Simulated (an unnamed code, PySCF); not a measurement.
Species: sum formula SiNHCl3 (charge 0, doublet). It need not be the lowest isomer of its formula. 
Coordinates optimised at B3LYP-D3(BJ)/def2-TZVP (unnamed code):
```xyz
6

N      1.7873    -0.1058    -0.9135
Si     0.2448    -0.0184    -0.1325
Cl     0.3378    -0.9796     1.6693
Cl    -0.2734     1.9409     0.1352
Cl    -1.1508    -0.9225    -1.2977
H      2.5306     0.3373    -0.3661
```
Charge 0, spin multiplicity 2.


Quantity: enthalpy of formation at 298 K (from the atomisation energy, B3LYP-D3(BJ)/def2-TZVP harmonic zero-point and thermal terms from PySCF, and the atoms' enthalpies of formation in the G2/97 table, which holds older values for B and Si; no spin-orbit terms, and no core term in the frozen-core levels), in kcal/mol. Valence correlation only, unless marked. Open shells are spin-unrestricted. Spin-orbit coupling is left out. Non-relativistic unless marked X2C. The coupled-cluster limit lacks core correlation, which all-electron functionals hold. CBS(X,Y): correlation extrapolated as X^-3; Hartree-Fock from the larger set. The bracket is a focal-point correction in the basis named.

| level | program | enthalpy of formation at 298 K (kcal/mol) | minus last row |
|---|---|---|---|
| HF/STO-3G | unnamed code | 41.1 | 127.5 |
| HF/6-31G* | unnamed code | 74.8 | 161.2 |
| PBE/def2-TZVPD | unnamed code | -92.0 | -5.6 |
| BLYP-D3(BJ)/def2-TZVPD | unnamed code + dftd3 | -80.3 | 6.1 |
| PBE0/def2-TZVPD | unnamed code | -82.7 | 3.7 |
| r2SCANh-D4/def2-TZVPD | unnamed code + dftd4 | -86.6 | -0.2 |
| CAM-B3LYP-D4/def2-TZVPD | unnamed code + dftd4 | -80.2 | 6.2 |
| MP2/cc-pV(Q+d)Z | unnamed code | -93.5 | -7.1 |
| RI-MP2/CBS(cc-pV(T+d)Z,cc-pV(Q+d)Z) | unnamed code | -102.3 | -15.9 |
| CCSD/cc-pV(Q+d)Z | unnamed code | -65.0 | 21.4 |
| CCSD/CBS(cc-pV(T+d)Z,cc-pV(Q+d)Z) | unnamed code | -74.0 | 12.4 |
| CCSD(T)/6-31G | unnamed code | 96.9 | 183.3 |
| X2C-CCSD(T)/cc-pVTZ-DK | unnamed code | -55.7 | 30.7 |
| RI-MP2/CBS(cc-pV(T+d)Z,cc-pV(Q+d)Z)+[CCSD(T)-MP2]/cc-pV(D+d)Z | unnamed code | -85.9 | 0.5 |
| CCSD(T)/CBS(cc-pV(T+d)Z,cc-pV(Q+d)Z) | unnamed code | -86.4 | 0.0 |
